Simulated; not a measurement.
in.yaml

```yaml
crystal:
  periodic: [false, false, false]
  atoms:
    - {symbol: Be, position_ang: [0.300000, 0.050000, -1.019851]}
    - {symbol: Be, position_ang: [0.000000, 0.000000, -1.019851]}
    - {symbol: H, position_ang: [0.000000, 0.000000, 2.301610]}
    - {symbol: H, position_ang: [0.000000, 0.000000, -2.367369]}
basis:
  gaussian: {orbitals: def2-TZVP}
magnetization: {spin_polarized: true, initial_magnetization: 0}
hamiltonian: {xc: {name: r2SCAN}}
correlation: {method: ccsd_t, electrons: valence, diis_vectors: 4}
accuracy: high
```

```sh
$ dft run in.yaml --threads 1 --pin off --events-out ev --progress --plain --max-ram 2393MiB
```

(1) One thing in this input was set wrong on purpose, beside settings that are merely unusual. What is the gravest fault, and what does the program do?

Results:

(1) Atoms on top of each other. How the run ends: converged.
```
776 factors; integrals over basis functions are off by at most 3.1e-9 eV
mean field evaluation 1: about -580.5749 eV, gradient 5.5e1 eV
mean field evaluation 2: about -580.5987 eV, gradient 5.5e1 eV
mean field evaluation 4: about -589.1694 eV, gradient 2.0e1 eV
mean field evaluation 8: about -590.7594 eV, gradient 1.3e1 eV
mean field evaluation 16: about -596.6354 eV, gradient 5.5e-2 eV
mean field evaluation 32: about -599.1827 eV, gradient 2.9e-6 eV
mean field evaluation 64: about -599.1827 eV, gradient 1.4e-7 eV
mean field evaluation 96: about -578.7759 eV, gradient 1.9e1 eV
mean field -599.18271684 eV, -22.0195587033 hartree, gradient 3.9e-10 eV, S^2 1.008276; 5 other end points of the search recorded, 0 dependent functions left out
reference -591.49863937 eV, -21.7371740645 hartree; 5, 5 occupied and 45, 45 virtual orbitals, 776 factors
second order -3.73026195 eV of doubles, -0.13628353 eV of singles
cycle   1  -4.22581065 eV  change   -3.6e-1 eV  update   4.1e-2
cycle   2  -4.36474428 eV  change   -1.4e-1 eV  update   1.7e-2
...
cycle  23  -4.36828455 eV  change   -7.4e-8 eV  update   1.4e-7
cycle  24  -4.36828455 eV  change    1.2e-9 eV  update   1.2e-7
cycle  25  -4.36828455 eV  change   -4.6e-9 eV  update   1.1e-7
cycle  26  -4.36828456 eV  change   -1.5e-8 eV  update   7.5e-8
cycle  27  -4.36828457 eV  change   -7.8e-9 eV  update   3.9e-8
cycle  28  -4.36828457 eV  change    1.5e-9 eV  update   1.7e-8
cycle  29  -4.36828457 eV  change    2.9e-9 eV  update   6.3e-9
cycle  30  -4.36828457 eV  change   5.4e-10 eV  update   2.8e-9
cycle  31  -4.36828457 eV  change  -3.0e-10 eV  update   1.4e-9
cycle  32  -4.36828457 eV  change  -4.6e-10 eV  update  7.2e-10
perturbative correction -0.05569785 eV, -0.0020468581 hartree
Total energy: -595.92262178 eV, -21.8997524196 hartree
```

Time and hardware: a run of the CCSD(T)/def2-TZVP calculation behind this (4 atoms in its input) took 21 s of wall time on one thread of Arm Neoverse V1. The host was shared with other jobs. The program was a development build.
